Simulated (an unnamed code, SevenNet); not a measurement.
Polycrystal shear modulus (GPa) of solids drawn from the class of elemental solids other than molecular ones, at two levels: the machine-learned potential SevenNet-l3i5 (trained on PBE and PBE+U data), and PBE (unnamed code, PAW).

| solid | SevenNet-l3i5 | PBE | shift (%) |
|---|---|---|---|
| hcp Tc | 53.7 | 143 | +166 |
| α-phase Ga | 9.95 | 30.1 | +203 |
| hcp Be | 61.2 | 162 | +165 |
| bcc Ba | 10.3 | 5.76 | -44 |
| hcp Zn | 16.9 | 41.8 | +147 |
| hcp Y | 14.2 | 26.5 | +87 |
| fcc Ir | 123 | 221 | +80 |
| hcp Ti | 17.1 | 47.4 | +177 |
| hcp Cd | 4.48 | 13.6 | +204 |
| hcp Ru | 84.8 | 197 | +132 |

The shifts run from -44 % to +204 %, with a median of +156 %.

Over all 10 rows PBE is the larger in 9.

The unnamed code's runs of these crystals have no spin polarisation.

Spin–orbit coupling is left out, also for the solids with elements from indium on (bcc Ba, fcc Ir); its size isn't shown.

Each level is taken at its own relaxed cell. The unnamed code's density-functional and Hartree–Fock values are scalar-relativistic unless marked +SOC, with PAW data made under PBE.
